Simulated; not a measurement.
Input (CAM-B3LYP/def2-TZVPD):

Input:
```yaml
crystal:
  periodic: [false, false, false]
  atoms:
    - {symbol: Be, position_ang: [-0.00000000, -0.00000000, -0.26442914]}
    - {symbol: H, position_ang: [0.00000000, 0.00000000, 1.05771654]}
basis:
  gaussian:
    orbitals: def2-TZVPD
hamiltonian:
  xc: {name: CAM-B3LYP}
total_charge: 1
output: {forces: true}
```

End of the output:

```
integrals: 0.00 GiB planned
208 factors; their error is unknown
integrals: 0.03 GiB planned
115 factors; integrals over basis functions are off by at most 1.1e-4 eV
mean field: 0.05 GiB planned
mean field evaluation 1: about -405.7646 eV, gradient 1.2e1 eV
mean field evaluation 2: about -406.1755 eV, gradient 2.2e0 eV
mean field evaluation 4: about -406.1948 eV, gradient 1.8e-1 eV
mean field evaluation 8: about -406.1913 eV, gradient 1.1e-2 eV
mean field -406.19128397 eV, -14.9272543595 hartree, gradient 7.2e-6 eV, S^2 0.000000; 0 other end points of the search recorded, 0 dependent functions left out
the calculation of the forces begins
reference -406.19136666 eV, -14.9272573983 hartree; 2, 2 occupied and 29, 29 virtual orbitals, 208 factors
Total energy: -406.19136666 eV, -14.9272573983 hartree
Atom 0 at    -0.000000    -0.000000    -0.264429 Å, force    -0.000000    -0.000000     0.071527 eV/Å
Atom 1 at     0.000000     0.000000     1.057717 Å, force     0.000000     0.000000    -0.071527 eV/Å
Dipole moment:     0.000000     0.000000    -0.732619 e Å
```
